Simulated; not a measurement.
Relaxation of C$_{2}$H$_{4}$FNS (9 atoms, charge 0, multiplicity 1), to a largest force component of 0.015 eV/Å in at most 40 steps.

These are results of an electronic-structure code, RKS B3LYP-D4/6-31G*, not measurements.

```xyz
9
Properties=species:S:1:pos:R:3
N -1.278 -0.283 0.224
C -0.088 0.218 0.542
S 1.179 0.119 -0.513
C 0.048 0.947 1.926
F -1.198 0.833 2.581
H -1.494 -0.669 -0.686
H -2.074 -0.138 0.863
H 0.272 1.976 1.782
H 0.799 0.430 2.474
```

Problem. Where does it end, and by what steps?

Solution. The run converged. After 6 steps the energy has fallen by 0.178 eV; S3 moved furthest, 0.08 Å.

```json
{"step": "0", "energy less start (eV)": "0.0000", "largest force component (eV/Å)": "2.119", "accepted": "yes"}
{"step": "1", "energy less start (eV)": "-0.1463", "largest force component (eV/Å)": "0.724", "accepted": "yes"}
{"step": "2", "energy less start (eV)": "-0.1702", "largest force component (eV/Å)": "0.210", "accepted": "yes"}
{"step": "3", "energy less start (eV)": "-0.1767", "largest force component (eV/Å)": "0.084", "accepted": "yes"}
{"step": "4", "energy less start (eV)": "-0.1774", "largest force component (eV/Å)": "0.054", "accepted": "yes"}
{"step": "5", "energy less start (eV)": "-0.1777", "largest force component (eV/Å)": "0.026", "accepted": "yes"}
{"step": "6", "energy less start (eV)": "-0.1778", "largest force component (eV/Å)": "0.002", "accepted": "yes"}
```

```xyz
9
Properties=species:S:1:pos:R:3
N -1.309 -0.240 0.239
C -0.094 0.245 0.513
S 1.228 0.176 -0.487
C 0.010 0.903 1.875
F -1.207 0.856 2.560
H -1.480 -0.698 -0.646
H -2.054 -0.148 0.917
H 0.303 1.950 1.752
H 0.769 0.388 2.471
```

Whether the end is a true minimum wasn't checked by a vibrational analysis.

Time of the run: 27 s on 1 thread of Arm Neoverse V2 (shared host), peak memory 0.17 GiB.
